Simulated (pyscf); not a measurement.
H₂N–SiH(NH₂)–Cl (SMILES N[SiH](N)Cl) + HCl (SMILES Cl) -> H₂N–SiH(Cl)–Cl (SMILES N[SiH](Cl)Cl) + NH₃ (SMILES N) (four-centre exchange; singlet surface; N–Si, Cl–H broken, Cl–Si, H–N formed). Single points on ωB97X-D3(BJ)/def2-SVP structures (PySCF, gas phase). Energies in eV from the separated reactants.

| level | barrier | reaction energy |
|---|---|---|
| ωB97X-D3(BJ)/def2-TZVP | 0.02 | -0.40 |
| PBE/def2-TZVP | (withheld) | (withheld) |
| r²SCAN/def2-TZVP | 0.00 | -0.36 |
| B3LYP-D3(BJ)/def2-TZVP | 0.02 | -0.34 |
| PBE0-D3(BJ)/def2-TZVP | (withheld) | -0.37 |
| M06-2X/def2-TZVP | 0.09 | -0.30 |

Problem. Fill in the missing entries.

Solution. 
- PBE/def2-TZVP, barrier: -0.01
- PBE/def2-TZVP, reaction energy: -0.38
- PBE0-D3(BJ)/def2-TZVP, barrier: -0.05

On the reactant side the descent ends in a complex, 0.34 eV under the separated species and 0.36 eV under the saddle at ωB97X-D3(BJ)/def2-TZVP. On the product side the descent ends in an adduct with a N–Si contact (not fully relaxed), 0.13 eV over the separated species and 0.28 eV under the saddle at ωB97X-D3(BJ)/def2-TZVP. At PBE, PBE0-D3(BJ) the saddle lies under the separated reactants, which points to a path from their complex (located at ωB97X-D3(BJ) alone). What is counted as broken (N–Si) persists as a longer contact in the product adduct; parting that adduct is a step of its own. One saddle was located; it need not be the lowest between these sides.
